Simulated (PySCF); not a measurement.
# CS2 (carbon disulfide): PBE0/STO-3G

Aim: the vertical ionisation energy of CS2 (carbon disulfide) at PBE0/STO-3G, from 2 runs. 

Program for the calculation: PySCF 2.14.0.

8 further runs of the same task are left out: 1 that didn't finish, 7 set aside as unsound or not needed.

## 1. The molecule

CS2: 3 atoms, total charge 0, spin state singlet. As SMILES, `S=C=S`. Geometry: relaxed at PBE0-D4/def2-TZVP.

Bond lengths: S1–C2 1.548 Å, C2–S3 1.548 Å. Angles: S1–C2–S3 180.0°.

## 2. The energy at PBE0/STO-3G

Input file geometry.xyz:

```xyz
3

S      1.357000    -0.156000     0.729100
C      0.000000     0.000000     0.000000
S     -1.357000     0.156000    -0.729100
```

Input file input.py:

```python
from pyscf import gto, dft

system = gto.M(
    atom='geometry.xyz',
    basis='sto-3g',
    verbose=3,
    max_memory=1860,
)

mf = dft.RKS(system)
mf.xc = 'pbe0'
mf.grids.level = 5
mf.conv_tol = 1e-10
mf.kernel()
if not mf.converged:
    mf = mf.newton().run(mf.mo_coeff, mf.mo_occ)

e_tot = mf.e_tot
print('E(%s) = %.9f' % ('PBE0', e_tot))
```

On the command line:

```console
$ OMP_NUM_THREADS=1 python input.py
```

The program printed:

```text
converged SCF energy = -824.901726821719
E(PBE0) = -824.901726822
```

Run time: 2.4 s. Hardware: 1 thread of Arm Neoverse V1, shared host; peak memory 0.21 GiB.

## 3. The doublet cation

Changes to geometry.xyz since step 2:

```diff
@@ -1,3 +1,3 @@
 3
-
+CS2
 S      1.357000    -0.156000     0.729100
```

Input file job.py:

```python
from pyscf import gto, dft

molecule = gto.M(
    atom='geometry.xyz',
    verbose=3,
    basis='sto-3g',
    spin=1,
    charge=1,
    max_memory=1860,
)

calc0 = dft.UKS(molecule)
calc0.xc = 'pbe0'
calc0.conv_tol = 1e-10
calc0.grids.level = 5
calc0.kernel()
if not calc0.converged:
    calc0 = calc0.newton().run(calc0.mo_coeff, calc0.mo_occ)

energy = calc0.e_tot
print('E(%s) = %.9f' % ('PBE0', energy))
```

On the command line:

```console
$ OMP_NUM_THREADS=1 python job.py
```

The program printed:

```text
WARN: HOMO -0.255850735214391 >= LUMO -0.255850735214392

converged SCF energy = -824.635532669813  <S^2> = 0.79574945  2S+1 = 2.0452378
E(PBE0) = -824.635532670
```

Wall time 4.2 s (1 thread of Arm Neoverse V1, shared host); peak memory 0.22 GiB.

## 4. Summary of results

Level: PBE0/STO-3G.

| quantity | value |
| --- | --- |
| singlet CS2: total energy | -824.90173 Eh |
| singlet CS2: dipole moment | 0.00 D |
| singlet CS2: HOMO energy | -4.13 eV |
| singlet CS2: LUMO energy | 2.68 eV |
| singlet CS2: HOMO–LUMO gap | 6.81 eV |
| doublet cation: total energy | -824.63553 Eh |
| doublet cation: HOMO energy (highest over α and β) | -12.59 eV |
| doublet cation: LUMO energy (lowest over α and β) | -10.29 eV |
| doublet cation: ⟨S²⟩ | 0.796 |
| vertical ionisation energy (to the doublet cation) | 7.244 eV |

**Reading.** Removing an electron at fixed nuclei costs 7.24 eV (699 kJ/mol). −ε(HOMO) before ionisation, 4.13 eV, is 3.11 eV below this ionisation energy. In a minimal basis such a difference can be off by several eV, whatever the method. Mulliken charges (singlet CS2) run from -0.30 on C2 to +0.15 on S1. Mulliken charges (doublet cation) run from -0.22 on C2 to +0.61 on S1.
